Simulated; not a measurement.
**How the bulk modulus of 2H MoTe2 moves with the method**

No measured value is used here.

```csv
level (code),value (GPa),cell (Å³/atom)
LDA,38.8,23.97
PBE,4.86,28.02
PBEsol,29.2,24.68
PBEsol+SOC,29.6,24.68
r²SCAN,17.2,27.00
```

LDA: LDA has no dispersion term either, though it tends to give short spacings of layers, chains or molecules. PBE, r²SCAN: for a layered or molecular solid the relaxed cell lies over 5 % above the published volume, where the minimum can be shallow. PBE, PBEsol, PBEsol+SOC, r²SCAN: the cell comes from a level without a dispersion term, which matters for the spacing of layers, chains or molecules. Each level is taken at its own relaxed cell. Cutoffs differ between the levels. The program's density-functional and Hartree–Fock values are scalar-relativistic unless marked +SOC, with PAW data made under PBE.

The program is a first-principles code.
